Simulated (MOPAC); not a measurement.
# A workflow on C3H5FS (SMILES C/C(S)=C\F)

Aim: a structure relaxation (singlet C3H5FS, PM6-ORG), then vibrational wavenumbers (singlet C3H5FS, PM6-ORG), then energy and one-electron properties (singlet C3H5FS, PM6-ORG), then the energy (doublet C3H5FS+, PM6-ORG), then a structure relaxation (doublet C3H5FS+, PM6-ORG) of C3H5FS. 

Program for the calculation: MOPAC 23.2.5.

5 further runs of the same task are left out: 1 that didn't finish, 4 set aside as unsound or not needed.

### 1 Starting point

C3H5FS has 10 atoms, charge 0, and is taken as a singlet. As SMILES, `C/C(S)=C\F`. The coordinates come from a GFN2-xTB relaxation. This is one conformer, not always the lowest. The run starts from this shape.

Bond lengths: C1–C2 1.491 Å, C2–S3 1.772 Å, C2–C4 1.327 Å, C4–F5 1.348 Å, C1–H6 1.090 Å, C1–H7 1.090 Å, C1–H8 1.088 Å, S3–H9 1.331 Å, C4–H10 1.078 Å. Some angles: C1–C2–S3 117.6°, C1–C2–C4 124.8°, S3–C2–C4 117.5°, C2–C4–F5 121.5°, C2–C1–H6 110.5°, C2–C1–H7 110.4°, C2–C1–H8 109.8°, C2–S3–H9 95.3°, C2–C4–H10 125.7°, F5–C4–H10 112.8°.

### 2 A structure relaxation at PM6-ORG (run 1)

File c3h5fs.mop:

```
PM6-ORG GNORM=0.01 PRECISE CYCLES=300 AUX(PRECISION=6) T=10M THREADS=1
C3H5FS, PM6-ORG

C     0.000000  0    0.000000  0    0.000000  0   0   0   0
C     1.491441  1    0.000000  0    0.000000  0   1   0   0
S     1.772261  1  117.645180  1    0.000000  0   2   1   0
C     1.327003  1  124.815680  1  179.931180  1   2   1   3
F     1.347577  1  121.536250  1   -0.110610  1   4   2   1
H     1.089797  1  110.463880  1 -119.462770  1   1   2   4
H     1.089919  1  108.524600  1  121.144650  1   1   6   2
H     1.087522  1  108.789100  1  118.282240  1   1   6   7
H     1.331291  1   95.297190  1  178.648820  1   3   2   4
H     1.077733  1  125.665870  1 -179.991370  1   4   2   1
```

Run with:

```
$ mopac c3h5fs.mop
```

c3h5fs.out:

```text
MOPAC v23.2.5
PM6-ORG CALCULATION RESULTS
[...]
 *  GNORM      - EXIT WHEN GRADIENT NORM DROPS BELOW 0.010
[...]
           Empirical Formula: C3 H5 S F  =    10 atoms
      MOLECULAR POINT GROUP   :   Cs
[...]
 CYCLE:     1 TIME:   0.008 TIME LEFT: 10.00M  GRAD.:    43.323 HEAT: -40.50814
[...]
 CYCLE:    85 TIME:   0.000 TIME LEFT:  9.99M  GRAD.:     0.055 HEAT: -42.65913
[...]
     SCF FIELD WAS ACHIEVED
[...]
          FINAL HEAT OF FORMATION =        -42.65913 KCAL/MOL =    -178.48580 KJ/MOL
          COSMO AREA              =        121.83 SQUARE ANGSTROMS
          COSMO VOLUME            =        110.35 CUBIC ANGSTROMS
          GRADIENT NORM           =          0.05453          =       0.01724 PER ATOM
          IONIZATION POTENTIAL    =          8.719069 EV
          HOMO LUMO ENERGIES (EV) =         -8.719 -0.154
          NO. OF FILLED LEVELS    =         15
          MOLECULAR WEIGHT        =         92.1309         POINT GROUP:  C1
[...]
 DIPOLE           X         Y         Z       TOTAL
 POINT-CHG.    -0.397     1.468    -0.221     1.537
 HYBRID        -0.750    -0.354    -0.079     0.833
 SUM           -1.148     1.113    -0.301     1.627
[...]
 * JOB ENDED NORMALLY *
[...]
```

Run time: 0.49 s. Hardware: 1 thread of Arm Neoverse V1, shared host.

Step by step:

```tsv
step	energy from the first frame kept (eV)
0	0.0000
4	-0.0898
8	-0.0925
12	-0.0927
16	-0.0927
20	-0.0927
24	-0.0927
28	-0.0927
32	-0.0927
36	-0.0927
40	-0.0927
44	-0.0928
48	-0.0930
52	-0.0930
56	-0.0932
60	-0.0932
64	-0.0932
68	-0.0933
72	-0.0933
76	-0.0933
80	-0.0933
84	-0.0933
```

After the run. Bond lengths: C1–C2 1.494 Å, C2–S3 1.771 Å, C2–C4 1.339 Å, C4–F5 1.338 Å, C1–H6 1.098 Å, C1–H7 1.099 Å, C1–H8 1.099 Å, S3–H9 1.339 Å, C4–H10 1.079 Å. Some angles: C1–C2–S3 119.0°, C1–C2–C4 122.8°, S3–C2–C4 118.2°, C2–C4–F5 118.8°, C2–C1–H6 112.4°, C2–C1–H7 111.8°, C2–C1–H8 112.3°, C2–S3–H9 100.6°, C2–C4–H10 131.7°, F5–C4–H10 109.5°.

### 3 The harmonic vibrations at PM6-ORG (run 2)

File job.mop:

```
isotope thermo(300,900,200) force pm6-org aux(precision=6) threads=1
C3H5FS frequencies

C      0.000000 1     0.000000 1     0.000000 1
C      1.493508 1     0.000000 1     0.000000 1
S      2.351689 1     1.549049 1     0.000000 1
C      2.218729 1    -1.125049 1     0.023397 1
F      1.581766 1    -2.301027 1     0.058383 1
H     -0.418113 1     0.559649 1    -0.847367 1
H     -0.408021 1     0.431488 1     0.924633 1
H     -0.417282 1    -1.014229 1    -0.072334 1
H      1.362866 1     2.377208 1    -0.357907 1
H      3.284979 1    -1.292147 1     0.026842 1
```

Run with:

```
$ mopac job.mop
```

job.out:

```text
MOPAC v23.2.5
PM6-ORG CALCULATION RESULTS
[...]
           Empirical Formula: C3 H5 S F  =    10 atoms
      MOLECULAR POINT GROUP   :   C1
[...]
 DIPOLE           X         Y         Z       TOTAL
 POINT-CHG.    -0.397     1.468    -0.221     1.537
 HYBRID        -0.750    -0.354    -0.079     0.833
 SUM           -1.148     1.113    -0.301     1.627
          GRADIENT NORM =   0.09576
[...]
          ZERO POINT ENERGY      42.262 KCAL/MOL
[...]
 FREQUENCY            73.55         C  1 -- H  6         +29.2% (307.1%)      1.0%
[...]
 FREQUENCY           102.68         C  1 -- H  6         +33.8% (409.2%)      0.2%
[...]
 FREQUENCY          2837.02         C  1 -- H  8         +62.1% ( 79.5%)     98.9%
[...]
 FREQUENCY          2838.60         C  1 -- H  6         +59.8% ( 78.0%)     98.6%
[...]
 FREQUENCY          2901.10         S  3 -- H  9         +99.8% (100.0%)    100.0%
[...]
 FREQUENCY          2935.51         C  4 -- H 10         +95.2% ( 99.9%)    100.0%
[...]
           FORCE CONSTANT IN CARTESIAN COORDINATES (Millidynes/A)
    ATOM   CHEMICAL       X               Y               Z
   NUMBER   SYMBOL  FORCE CONSTANT  FORCE CONSTANT  FORCE CONSTANT
      1       C        8.126758        7.494420        7.218691
      2       C        9.785147       11.055609        1.829122
      3       S        4.537158        4.791004        0.507392
      4       C       10.574776       13.672553        1.605359
      5       F        2.340014        6.641232        0.235945
      6       H        1.322739        1.341581        2.582979
      7       H        1.276758        0.956666        2.995528
      8       H        1.364768        3.523430        0.388867
      9       H        2.779312        2.241003        0.350070
     10       H        4.664613        0.935438        0.313774
[...]
 * JOB ENDED NORMALLY *
[...]
```

Wall time 0.3 s (1 thread of Arm Neoverse V1, shared host).

### 4 Energy and one-electron properties at PM6-ORG (run 3)

File calc.mop:

```
1SCF SUPER CHARGE=0 MULLIK DENSITY PM6-ORG AUX(PRECISION=9) THREADS=1
PM6-ORG properties

C 0.000000 1 0.000000 1 0.000000 1
C 1.493508 1 0.000000 1 0.000000 1
S 2.351689 1 1.549049 1 0.000000 1
C 2.218729 1 -1.125049 1 0.023397 1
F 1.581766 1 -2.301027 1 0.058383 1
H -0.418113 1 0.559649 1 -0.847367 1
H -0.408021 1 0.431488 1 0.924633 1
H -0.417282 1 -1.014229 1 -0.072334 1
H 1.362866 1 2.377208 1 -0.357907 1
H 3.284979 1 -1.292147 1 0.026842 1
```

Run with:

```
$ mopac calc.mop
```

calc.out:

```text
MOPAC v23.2.5
PM6-ORG CALCULATION RESULTS
[...]
           Empirical Formula: C3 H5 S F  =    10 atoms
      MOLECULAR POINT GROUP   :   C1
[...]
     SCF FIELD WAS ACHIEVED
[...]
          FINAL HEAT OF FORMATION =        -42.65913 KCAL/MOL =    -178.48579 KJ/MOL
          COSMO AREA              =        121.83 SQUARE ANGSTROMS
          COSMO VOLUME            =        110.35 CUBIC ANGSTROMS
          IONIZATION POTENTIAL    =          8.719048 EV
          HOMO LUMO ENERGIES (EV) =         -8.719 -0.154
          NO. OF FILLED LEVELS    =         15
          MOLECULAR WEIGHT        =         92.1309         POINT GROUP:  C1
[...]
              NET ATOMIC CHARGES AND DIPOLE CONTRIBUTIONS
  ATOM NO.   TYPE          CHARGE      No. of ELECS.   s-Pop       p-Pop       d-Pop
    1          C          -0.140757        4.1408     0.97136     3.16939
    2          C          -0.074104        4.0741     1.05347     3.02063
    3          S          -0.135579        6.1356     1.91262     4.12222     0.10074
    4          C           0.164456        3.8355     1.04665     2.78890
    5          F          -0.230486        7.2305     1.97715     5.25334
    6          H           0.065118        0.9349     0.93488
    7          H           0.070783        0.9292     0.92922
    8          H           0.077341        0.9227     0.92266
    9          H           0.121087        0.8789     0.87891
   10          H           0.082141        0.9179     0.91786
 DIPOLE           X         Y         Z       TOTAL
 POINT-CHG.    -0.397     1.468    -0.221     1.537
 HYBRID        -0.750    -0.354    -0.079     0.834
 SUM           -1.148     1.113    -0.301     1.627
[...]
 * JOB ENDED NORMALLY *
[...]
```

Wall time 0.08 s (1 thread of Arm Neoverse V1, shared host).

Atomic charges (e):

```tsv
atom	program's own	Mulliken
C1	-0.141	-0.181
C2	-0.074	-0.062
S3	-0.136	-0.245
C4	+0.164	+0.161
F5	-0.230	-0.246
H6	+0.065	+0.082
H7	+0.071	+0.089
H8	+0.077	+0.097
H9	+0.121	+0.194
H10	+0.082	+0.112
```

### 5 The doublet cation: a single-point energy at PM6-ORG (run 4)

File job.mop:

```
DISP RHF CHARGE=1 DOUBLET 1SCF PM6-ORG AUX(PRECISION=9) THREADS=1


C 0.000000 1 0.000000 1 0.000000 1
C 1.493508 1 0.000000 1 0.000000 1
S 2.351689 1 1.549049 1 0.000000 1
C 2.218729 1 -1.125049 1 0.023397 1
F 1.581766 1 -2.301027 1 0.058383 1
H -0.418113 1 0.559649 1 -0.847367 1
H -0.408021 1 0.431488 1 0.924633 1
H -0.417282 1 -1.014229 1 -0.072334 1
H 1.362866 1 2.377208 1 -0.357907 1
H 3.284979 1 -1.292147 1 0.026842 1
```

Run with:

```
$ mopac job.mop
```

job.out:

```text
MOPAC v23.2.5
PM6-ORG CALCULATION RESULTS
[...]
           Empirical Formula: C3 H5 S F  =    10 atoms
      MOLECULAR POINT GROUP   :   C1
[...]
     SCF FIELD WAS ACHIEVED
[...]
                              SUM =        152.74944 KCAL/MOL = FINAL HEAT OF FORMATION
          TOTAL ENERGY            =      -1068.14588 EV
          ELECTRONIC ENERGY       =      -3220.89156 EV
          CORE-CORE REPULSION     =       2152.74568 EV
          COSMO AREA              =        121.83 SQUARE ANGSTROMS
          COSMO VOLUME            =        110.35 CUBIC ANGSTROMS
          IONIZATION POTENTIAL    =         14.640591 EV          STATE:   1 DOUBLET A
          HOMO (SOMO) LUMO (EV)   =      -16.208 (-11.431) -5.483
          NO. OF FILLED LEVELS    =         14
          AND NO. OF OPEN LEVELS  =          1
          MOLECULAR WEIGHT        =         92.1309         POINT GROUP:  C1
[...]
 DIPOLE           X         Y         Z       TOTAL
 POINT-CHG.     2.452     5.087    -0.124     5.649
 HYBRID        -0.859    -0.283    -0.129     0.913
 SUM            1.593     4.804    -0.253     5.068
[...]
 * JOB ENDED NORMALLY *
[...]
```

It took 0.1 s on 1 thread of Arm Neoverse V1, shared host.

### 6 The doublet cation: a geometry optimisation at PM6-ORG (run 5)

File job.mop:

```
EF CYCLES=200 RHF CHARGE=1 GNORM=0.01 DOUBLET PM6-ORG THREADS=1 AUX(PRECISION=6)
C3H5FS

C      0.000000 1     0.000000 1     0.000000 1
C      1.493508 1     0.000000 1     0.000000 1
S      2.351689 1     1.549049 1     0.000000 1
C      2.218729 1    -1.125049 1     0.023397 1
F      1.581766 1    -2.301027 1     0.058383 1
H     -0.418113 1     0.559649 1    -0.847367 1
H     -0.408021 1     0.431488 1     0.924633 1
H     -0.417282 1    -1.014229 1    -0.072334 1
H      1.362866 1     2.377208 1    -0.357907 1
H      3.284979 1    -1.292147 1     0.026842 1
```

Run with:

```
$ mopac job.mop
```

job.out:

```text
MOPAC v23.2.5
PM6-ORG CALCULATION RESULTS
[...]
 *  GNORM      - EXIT WHEN GRADIENT NORM DROPS BELOW 0.010
[...]
           Empirical Formula: C3 H5 S F  =    10 atoms
      MOLECULAR POINT GROUP   :   C1
[...]
 CYCLE:     1 TIME:   0.039 TIME LEFT:  2.00D  GRAD.:    93.559 HEAT:  152.7494
[...]
 CYCLE:    51 TIME:   0.023 TIME LEFT:  2.00D  GRAD.:     0.009 HEAT:  149.4966
[...]
     SCF FIELD WAS ACHIEVED
[...]
          FINAL HEAT OF FORMATION =        149.49663 KCAL/MOL =     625.49390 KJ/MOL
          COSMO AREA              =        120.93 SQUARE ANGSTROMS
          COSMO VOLUME            =        109.49 CUBIC ANGSTROMS
          GRADIENT NORM           =          0.00889          =       0.00281 PER ATOM
          IONIZATION POTENTIAL    =         14.317418 EV          STATE:   1 DOUBLET A
          HOMO (SOMO) LUMO (EV)   =      -16.361 (-11.122) -5.293
          NO. OF FILLED LEVELS    =         14
          AND NO. OF OPEN LEVELS  =          1
          MOLECULAR WEIGHT        =         92.1309         POINT GROUP:  C1
[...]
 DIPOLE           X         Y         Z       TOTAL
 POINT-CHG.     2.419     4.417    -0.111     5.037
 HYBRID        -0.954    -0.287    -0.007     0.996
 SUM            1.465     4.130    -0.118     4.383
[...]
 * JOB ENDED NORMALLY *
[...]
```

It took 1.7 s on 1 thread of Arm Neoverse V1, shared host.

Steps, from the record of the run:

```tsv
step	energy from the first frame kept (eV)	largest force (eV/Å)
0	0.0000	2.6441
3	-0.1160	0.5392
6	-0.1262	0.2975
9	-0.1379	0.1928
12	-0.1401	0.0658
15	-0.1408	0.0294
18	-0.1410	0.0102
21	-0.1410	0.0079
24	-0.1410	0.0024
27	-0.1410	0.0013
30	-0.1410	0.0016
33	-0.1410	0.0004
36	-0.1410	0.0007
39	-0.1410	0.0004
42	-0.1410	0.0027
45	-0.1410	0.0006
48	-0.1411	0.0003
50	-0.1411	0.0002
```

After the run. Bond lengths: C1–C2 1.500 Å, C2–S3 1.690 Å, C2–C4 1.377 Å, C4–F5 1.306 Å, C1–H6 1.100 Å, C1–H7 1.101 Å, C1–H8 1.101 Å, S3–H9 1.335 Å, C4–H10 1.089 Å. Some angles: C1–C2–S3 121.5°, C1–C2–C4 119.1°, S3–C2–C4 119.4°, C2–C4–F5 118.9°, C2–C1–H6 113.1°, C2–C1–H7 112.0°, C2–C1–H8 113.1°, C2–S3–H9 102.0°, C2–C4–H10 130.3°, F5–C4–H10 110.9°.

### 7 Summary of results

```
                                                               quantity           value
                                          run 1, PM6-ORG: dipole moment          1.63 D
                                            run 1, PM6-ORG: HOMO energy        -8.72 eV
                                            run 1, PM6-ORG: LUMO energy        -0.15 eV
                                          run 1, PM6-ORG: HOMO–LUMO gap         8.56 eV
                                      run 1, PM6-ORG: heat of formation  -42.7 kcal/mol
                             run 2, PM6-ORG: lowest harmonic wavenumber         74 cm⁻¹
                            run 2, PM6-ORG: highest harmonic wavenumber       2936 cm⁻¹
                                      run 2, PM6-ORG: zero-point energy    176.8 kJ/mol
                                    doublet cation, run 4: total energy    -39.25364 Eh
                               doublet cation, run 4: dispersion energy   -59.81 kJ/mol
                               doublet cation, run 4: heat of formation  152.7 kcal/mol
                               doublet cation, run 5: heat of formation  149.5 kcal/mol
                     vertical ionisation energy (to the doublet cation)        8.474 eV
adiabatic ionisation energy (to the doublet cation, no zero-point term)        8.333 eV
```

**Reading.** The vertical ionisation energy comes to 8.47 eV (818 kJ/mol). The adiabatic ionisation energy (to the doublet cation, no zero-point term) is 8.33 eV (192 kcal/mol). The optimisation (run 1, PM6-ORG) took 84 steps and changed the energy by -0.093 eV. All 24 modes (run 2, PM6-ORG) are real, so the shape is a minimum at this level. The optimisation (doublet cation, run 5) took 50 steps and changed the energy by -0.141 eV.
